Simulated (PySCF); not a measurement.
## One molecule, many functionals

Species: isoxazole, C3H3NO.
Numbering: `[cH:1]1[cH:2][n:3][o:4][cH:5]1` (hydrogens: H6 on C1; H7 on C2; H8 on C5)

Linear-response calculations in the def2-SVPD basis (PySCF; singlets by full response, triplets Tamm–Dancoff, core orbitals frozen in the response; HF means time-dependent Hartree–Fock). 'Strongest' is the level of largest summed f among the singlets computed (10 roots, of which the last may lack a degenerate partner); it can jump between rows when another state enters that window. S1 is the lowest singlet of each run and needn't be the same state throughout; f(S1) is that of one state. Isolated species at its PBE0-D3(BJ)/def2-SVP geometry, gas phase.

```json
{"functional": "LDA", "kind": "LDA", "S1 (eV)": "5.90", "f(S1)": "0.004", "strongest (eV)": "6.49", "T1 (eV)": "4.68", "HOMO (eV)": "-7.04", "gap (eV)": "5.24", "ionisation energy, ΔSCF (eV)": "10.59"}
{"functional": "PBE", "kind": "GGA", "S1 (eV)": "6.01", "f(S1)": "0.004", "strongest (eV)": "6.47", "T1 (eV)": "4.49", "HOMO (eV)": "-6.82", "gap (eV)": "5.25", "ionisation energy, ΔSCF (eV)": "10.26"}
{"functional": "B3LYP", "kind": "global hybrid, 20% exact exchange", "S1 (eV)": "6.37", "f(S1)": "0.005", "strongest (eV)": "8.55", "T1 (eV)": "4.37", "HOMO (eV)": "-7.71", "gap (eV)": "6.86", "ionisation energy, ΔSCF (eV)": "10.27"}
{"functional": "PBE0", "kind": "global hybrid, 25% exact exchange", "S1 (eV)": "6.49", "f(S1)": "0.005", "strongest (eV)": "8.67", "T1 (eV)": "4.34", "HOMO (eV)": "-7.93", "gap (eV)": "7.34", "ionisation energy, ΔSCF (eV)": "10.23"}
{"functional": "BHandHLYP", "kind": "global hybrid, 50% exact exchange", "S1 (eV)": "6.66", "f(S1)": "0.123", "strongest (eV)": "8.82", "T1 (eV)": "4.16", "HOMO (eV)": "-8.88", "gap (eV)": "9.32", "ionisation energy, ΔSCF (eV)": "10.01"}
{"functional": "CAM-B3LYP", "kind": "range-separated hybrid", "S1 (eV)": "6.58", "f(S1)": "0.005", "strongest (eV)": "8.69", "T1 (eV)": "4.34", "HOMO (eV)": "-9.26", "gap (eV)": "9.80", "ionisation energy, ΔSCF (eV)": "10.29"}
{"functional": "wB97X-D", "kind": "range-separated hybrid", "S1 (eV)": "6.61", "f(S1)": "0.005", "strongest (eV)": "8.74", "T1 (eV)": "4.45", "HOMO (eV)": "-9.78", "gap (eV)": "11.02", "ionisation energy, ΔSCF (eV)": "10.25"}
{"functional": "LC-wPBE", "kind": "range-separated hybrid", "S1 (eV)": "6.76", "f(S1)": "0.006", "strongest (eV)": "8.88", "T1 (eV)": "4.30", "HOMO (eV)": "-10.64", "gap (eV)": "12.36", "ionisation energy, ΔSCF (eV)": "10.35"}
{"functional": "HF", "kind": "Hartree–Fock", "S1 (eV)": "6.61", "f(S1)": "0.116", "strongest (eV)": "9.15", "T1 (eV)": "3.62", "HOMO (eV)": "-10.23", "gap (eV)": "12.82", "ionisation energy, ΔSCF (eV)": "not settled"}
```

S1 runs from 5.90 eV (LDA) to 6.76 eV (LC-wPBE), a spread of 0.86 eV, while the orbital gap spreads over 7.6 eV. −ε(HOMO) comes closest to its own ΔSCF ionisation energy with LC-wPBE (+0.28 eV) and misses most with LDA (-3.55 eV). 'Not settled' means that the ion's SCF failed to converge or may have ended in another state than the lowest.

Time and hardware: 9 timed runs behind this (inputs of 8 atoms) needed 4.5 to 60 s of wall time each (median 40 s), on one thread of Arm Neoverse V2 (where recorded). For example: TDDFT HF/def2-SVPD, 4.5 s; TDDFT CAM-B3LYP/def2-SVPD, 35 s; TDDFT PBE0/def2-SVPD, 39 s; TDDFT LDA/def2-SVPD, 53 s; TDDFT LC-wPBE/def2-SVPD, 53 s; TDDFT B3LYP/def2-SVPD, 60 s. Each time covers all that its run computed. Some hosts were shared with other jobs, which can slow a run.
